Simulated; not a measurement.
RbSn3: from a trial structure to a relaxed crystal

Method: DFT PBE, scalar-relativistic, plane waves, PAW. Cutoff 420 eV, Γ-centred k mesh, Gaussian smearing, no spin polarisation in the final step.

RbSn3 was placed on the TiAl3 (D0_22) structure type (I4/mmm, No. 139), with Rb in place of Ti, Sn in place of Al, at a guessed volume.

```xyz
4
Lattice="-2.5458 2.5458 5.6868 2.5458 -2.5458 5.6868 2.5458 2.5458 -5.6868" Properties=species:S:1:pos:R:3 pbc="T T T"
Rb    0.0000    0.0000    0.0000
Sn    0.0000    0.0000    5.6868
Sn    2.5458    0.0000    2.8434
Sn    0.0000    2.5458    2.8434
```

Cell and atoms relax at zero pressure; the relaxation can't lower the symmetry of the start.

The zero of energy is the elements' standard structures at the same level; no fitted shifts are applied.

(1) Which crystal results?

(2) What are its volume, energy, density and gap?

Answers

(1) It keeps I4/mmm (No. 139). The result has the TiAl3 (D0_22) structure. Conventional cell: a = 5.038 Å, c = 9.987 Å. Rb has 12 Sn at 3.55–3.56 Å; Sn on Wyckoff site b (1 atom of the primitive cell) is coordinated by 8 Sn at 3.55 Å and 4 Rb at 3.56 Å; Sn on Wyckoff site d (2 atoms of the primitive cell) is coordinated by 4 Rb at 3.55 Å and 8 Sn at 3.55–3.56 Å.

```cif
data_structure
_symmetry_space_group_name_H-M 'I4/mmm'
_symmetry_Int_Tables_number 139
_cell_length_a 5.0384
_cell_length_b 5.0384
_cell_length_c 9.9875
_cell_angle_alpha 90.000
_cell_angle_beta 90.000
_cell_angle_gamma 90.000
_cell_volume 253.53
loop_
_atom_site_label
_atom_site_type_symbol
_atom_site_symmetry_multiplicity
_atom_site_Wyckoff_symbol
_atom_site_fract_x
_atom_site_fract_y
_atom_site_fract_z
_atom_site_occupancy
Rb1 Rb 2 a 0.00000 0.00000 0.00000 1
Sn1 Sn 2 b 0.50000 0.50000 0.00000 1
Sn2 Sn 4 d 0.50000 0.00000 0.25000 1
```

(2) The volume per atom is 31.69 Å³. The density is 5.78 g/cm³ and the energy over the elements is 0.09 eV/atom. The gap on the 14×14×14 mesh is 0 eV (a metal).

The final run used a 14×14×14 mesh on its 4-atom cell and 0.10 eV smearing. For metals, differences of a few meV/atom aren't resolved. Symmetry constrained the relaxation, so the result can be a saddle point.

Cost: 3 runs of about 6.6 core-minutes in all, on Intel Xeon Platinum 8488C (Sapphire Rapids) (shared hosts).